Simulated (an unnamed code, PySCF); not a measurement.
Molecule: sum formula Si$_{2}$H$_{4}$F$_{2}$, net charge 0, singlet state. 
Coordinates optimised at B3LYP-D3(BJ)/def2-TZVP (unnamed code):
SMILES: [SiH2](F)[SiH2]F
```xyz
8

F     -1.7497    -1.3887    -0.3927
Si    -1.1767     0.0620     0.0216
Si     1.1767    -0.0620    -0.0216
F      1.7497     1.3887     0.3927
H     -1.6864     0.3874     1.3731
H     -1.6940     1.0534    -0.9488
H      1.6940    -1.0534     0.9488
H      1.6864    -0.3874    -1.3731
```


Wanted: enthalpy of formation at 298 K (from the atomisation energy, B3LYP-D3(BJ)/def2-TZVP harmonic zero-point and thermal terms from PySCF, and the atoms' enthalpies of formation in the G2/97 table, which holds older values for B and Si; no spin-orbit terms, and no core term in the frozen-core levels), in kcal/mol. Cores are frozen in the correlated levels unless marked. Open shells are spin-unrestricted. Spin-orbit coupling is left out. Non-relativistic unless marked X2C. The coupled-cluster limit lacks core correlation, which all-electron functionals hold. CBS marks a two-point X^-3 extrapolation of the correlation energy; Hartree-Fock from the larger set.

```
level                       program  enthalpy of formation at 298 K (kcal/mol)
-------------------  --------------  -----------------------------------------
PBE-D4/def2-TZVPD   unnamed + dftd4                                     -160.0
PBE0/6-31G*                 unnamed                                     -141.8
wB97X/def2-TZVPD            unnamed                                     -166.5
PBE-QIDH/def2-TZVPD         unnamed                                     -152.0
```

Question: What does CCSD(T)/CBS(aug-cc-pV(T+d)Z,aug-cc-pV(Q+d)Z) (unnamed code) give?

Answer: -170.1 kcal/mol, so PBE-QIDH/def2-TZVPD differs from it by 18.1 kcal/mol.
